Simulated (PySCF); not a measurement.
Isomers of C4H8O2, one GFN2-xTB conformer each. Single-point energies are computed at PBE0/pcSseg-1 (PySCF, gas phase, no added dispersion term), electronic only.

```json
{"SMILES": "CC(C)C(=O)O", "GFN2-xTB relative energy (kJ/mol)": "0.0"}
{"SMILES": "CCC(=O)OC", "GFN2-xTB relative energy (kJ/mol)": "16.3"}
```

Conformers: `[CH3:1][CH:2]([CH3:3])[C:4](=[O:5])[OH:6]` with C1–C2–C4–O5 34°, C2–C4–O6–H -178°; `[CH3:1][CH2:2][C:3](=[O:4])[O:5][CH3:6]` with C1–C2–C3–O4 0°, C2–C3–O5–C6 180°.

Q: What does PBE0/pcSseg-1 give for the same structures?

A: 
```json
{"SMILES": "CC(C)C(=O)O", "PBE0/pcSseg-1 E (Eh)": "-307.33454", "PBE0/pcSseg-1 (kJ/mol)": "0.0", "GFN2-xTB (kJ/mol)": "0.0", "point group": "C1"}
{"SMILES": "CCC(=O)OC", "PBE0/pcSseg-1 E (Eh)": "-307.32065", "PBE0/pcSseg-1 (kJ/mol)": "36.5", "GFN2-xTB (kJ/mol)": "16.3", "point group": "Cs"}
```

Both levels put the same isomer lowest. As drawn, the lower has an O–H bond, which the higher lacks.

Q: Which frontier levels, dipoles and rotational constants go with these structures?

A: 
```json
{"SMILES": "CC(C)C(=O)O", "HOMO (eV, PBE0/pcSseg-1)": "-7.97", "LUMO (eV)": "0.37", "dipole (D)": "1.66", "A, B, C (MHz)": "5038, 2900, 2386"}
{"SMILES": "CCC(=O)OC", "HOMO (eV, PBE0/pcSseg-1)": "-7.97", "LUMO (eV)": "0.48", "dipole (D)": "1.75", "A, B, C (MHz)": "9591, 2163, 1825"}
```

Time and hardware: of two timed runs behind this (PBE0/pcSseg-1 NMR shielding; inputs of 14 atoms), the shorter took 9.6 s of wall time and the longer 11 s, on one thread (processor not recorded).
